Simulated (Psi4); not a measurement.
# UCCSD(T)/def2-SVP (sweep point 7) run of CH5Si (SMILES [CH2][SiH3])

Aim: the vertical ionisation energy of CH5Si at UCCSD(T)/def2-SVP (sweep point 7), from 2 runs. 

The results are computed with Psi4 1.11.

4 further runs of the same task are left out: 4 set aside as unsound or not needed.

### Step 1. The system as given

The species is CH5Si (7 atoms), meant as a doublet with charge 0. As SMILES, `[CH2][SiH3]`. The shape is that of a PBE0-D4/def2-TZVP optimisation.

Bond lengths: C1–Si2 1.840 Å, C1–H3 1.085 Å, C1–H4 1.085 Å, Si2–H5 1.492 Å, Si2–H6 1.487 Å, Si2–H7 1.487 Å. Angles: C1–Si2–H5 111.3°, C1–Si2–H6 110.4°, C1–Si2–H7 110.3°, Si2–C1–H3 122.6°, Si2–C1–H4 122.6°, H5–Si2–H6 107.7°, H5–Si2–H7 107.7°, H6–Si2–H7 109.4°, H3–C1–H4 114.8°.

### Step 2. The energy at UCCSD(T)/def2-SVP (sweep point 7)

job.in

```
memory 1.6 GB

molecule molecule1 {
  0 2
  C     -0.172600    -1.103000     0.047400
  Si     0.132300     0.709800    -0.029000
  H     -1.139000    -1.522200     0.308500
  H      0.588300    -1.834800    -0.203800
  H     -0.191200     1.256600    -1.379100
  H     -0.719700     1.420100     0.961800
  H      1.563100     1.005600     0.248500
  symmetry c1
}

set reference uhf
set puream true
set scf_type pk
set num_frozen_docc 6
set d_convergence 1e-10
set e_convergence 1e-10
set maxiter 150

result, w = energy("ccsd(t)/def2-SVP", return_wfn=True)
```

Started as:

```console
$ psi4 -i job.in -o job.out -n 1
```

job.out:

```text
[...]
  Running in c1 symmetry.
[...]
  Nuclear repulsion =   56.021931243613906
[...]
  Multiplicity = 2
[...]
  Nalpha       = 13
  Nbeta        = 12
[...]
    Number of basis functions: 57
[...]
   @UHF iter   1:  -329.47221201540566   -6.97759e-01   4.41473e-03 DIIS/ADIIS
[...]
   @UHF iter  17:  -329.54292570560852   -1.70530e-13   6.05630e-11 DIIS
[...]
   @S^2 Observed:                7.604323620E-01
[...]
    Orbital Energies [Eh]
    ---------------------
    Alpha Occupied:
       1A    -68.750768     2A    -11.242090     3A     -6.122808
       4A     -4.233346     5A     -4.233064     6A     -4.232591
       7A     -0.944006     8A     -0.704222     9A     -0.591741
      10A     -0.501585    11A     -0.496495    12A     -0.474369
      13A     -0.386045
    Alpha Virtual:
      14A      0.162708    15A      0.193455    16A      0.208736
      17A      0.233602    18A      0.253974    19A      0.271985
      20A      0.365823    21A      0.467291    22A      0.471264
      23A      0.552638    24A      0.597739    25A      0.634475
[...]
  @UHF Final Energy:  -329.54292570560852
   => Energetics <=
    Nuclear Repulsion Energy =             56.0219312436139063
    One-Electron Energy =                -565.8638148848958735
    Two-Electron Energy =                 180.2989579356734282
    Total Energy =                       -329.5429257056085817
  UHF NO Occupations:
  HONO-2 :   11  A 1.9991602
  HONO-1 :   12  A 1.9967480
[...]
 Multipole Moments:
 ------------------------------------------------------------------------------------
     Multipole            Electronic (a.u.)      Nuclear  (a.u.)        Total (a.u.)
 ------------------------------------------------------------------------------------
 L = 1.  Multiply by 2.5417464519 to convert [e a0] to [Debye]
 Dipole X            :          0.0358440           -0.0831940           -0.0473500
 Dipole Y            :          0.1249444           -0.4065953           -0.2816509
 Dipole Z            :          0.0386865           -0.0285948            0.0100917
 Magnitude           :                                                    0.2857816
[...]
      * MP2 total energy                      = -329.764209859877155
[...]
      * CCSD total energy                     = -329.806336485486725
[...]
      * CCSD(T) total energy                     = -329.812132384735264
[...]
```

Run time: 14 s. Hardware: 1 thread of Intel Xeon Platinum 8488C (Sapphire Rapids), shared host; peak memory 0.26 GiB.

### Step 3. The singlet cation, same level

input.in

```
memory 1.6 GB

molecule molecule1 {
  1 1
  C     -0.172600    -1.103000     0.047400
  Si     0.132300     0.709800    -0.029000
  H     -1.139000    -1.522200     0.308500
  H      0.588300    -1.834800    -0.203800
  H     -0.191200     1.256600    -1.379100
  H     -0.719700     1.420100     0.961800
  H      1.563100     1.005600     0.248500
  symmetry c1
}

set {
  puream true
  scf_type pk
  num_frozen_docc 6
  d_convergence 1e-10
  e_convergence 1e-10
}

energy('ccsd(t)/def2-SVP')
```

Started as:

```console
$ psi4 input.in input.out -n 1
```

input.out:

```text
[...]
  Running in c1 symmetry.
[...]
  Nuclear repulsion =   56.021931243613906
[...]
  Multiplicity = 1
[...]
  Nalpha       = 12
  Nbeta        = 12
[...]
    Number of basis functions: 57
[...]
   @RHF iter   1:  -329.15453049334553   -3.80077e-01   3.66469e-03 ADIIS/DIIS
[...]
   @RHF iter  14:  -329.21532388484098    1.13687e-13   2.97976e-11 DIIS
[...]
    Orbital Energies [Eh]
    ---------------------
    Doubly Occupied:
       1A    -68.975272     2A    -11.629148     3A     -6.351741
       4A     -4.462717     5A     -4.461143     6A     -4.460654
       7A     -1.228620     8A     -0.958090     9A     -0.917508
      10A     -0.779333    11A     -0.691099    12A     -0.680954
[...]
  @RHF Final Energy:  -329.21532388484098
   => Energetics <=
    Nuclear Repulsion Energy =             56.0219312436139063
    One-Electron Energy =                -559.2819546106559301
    Two-Electron Energy =                 174.0446994822010254
    Total Energy =                       -329.2153238848410410
[...]
 Multipole Moments:
 ------------------------------------------------------------------------------------
     Multipole            Electronic (a.u.)      Nuclear  (a.u.)        Total (a.u.)
 ------------------------------------------------------------------------------------
 L = 1.  Multiply by 2.5417464519 to convert [e a0] to [Debye]
 Dipole X            :         -0.2210181           -0.0831940           -0.3042122
 Dipole Y            :         -1.2486897           -0.4065953           -1.6552850
 Dipole Z            :          0.0226143           -0.0285948           -0.0059805
 Magnitude           :                                                    1.6830179
[...]
      * MP2 total energy                      = -329.420688366719617
[...]
      * CCSD total energy                     = -329.466950509588628
[...]
      * CCSD(T) total energy                  = -329.473314762873031
[...]
```

It took 9.3 s on 1 thread of Intel Xeon Platinum 8488C (Sapphire Rapids), shared host; peak memory 0.26 GiB.

### Step 4. Results

At UCCSD(T)/def2-SVP (sweep point 7), 6 core orbitals frozen:

| quantity | value |
| --- | --- |
| doublet CH5Si: total energy | -329.81213 Eh |
| doublet CH5Si: HOMO energy (Hartree–Fock orbitals) (highest over α and β) | -10.50 eV |
| doublet CH5Si: LUMO energy (Hartree–Fock orbitals) (lowest over α and β) | 2.48 eV |
| doublet CH5Si: correlation energy (6 core orbitals frozen) | -269.2 mEh |
| doublet CH5Si: (T) correction | -5.80 mEh |
| doublet CH5Si: ⟨S²⟩ of the reference determinant | 0.760 |
| doublet CH5Si: T1 diagnostic | 0.016 |
| singlet cation: total energy | -329.47331 Eh |
| singlet cation: HOMO energy (Hartree–Fock orbitals) | -18.53 eV |
| singlet cation: LUMO energy (Hartree–Fock orbitals) | -7.36 eV |
| singlet cation: HOMO–LUMO gap (Hartree–Fock orbitals) | 11.17 eV |
| singlet cation: correlation energy (6 core orbitals frozen) | -258.0 mEh |
| singlet cation: (T) correction | -6.36 mEh |
| singlet cation: T1 diagnostic | 0.029 |
| vertical ionisation energy (to the singlet cation) | 9.220 eV |

**Reading.** Removing an electron at fixed nuclei costs 9.22 eV (890 kJ/mol). Only the singlet of the ionised species was computed; a triplet could lie lower. The triples (doublet CH5Si) make up 2.2 % of the correlation energy. The T1 diagnostic (singlet cation) of 0.029 is above the customary mark for such species, so a single reference may not serve. The triples (singlet cation) make up 2.5 % of the correlation energy.
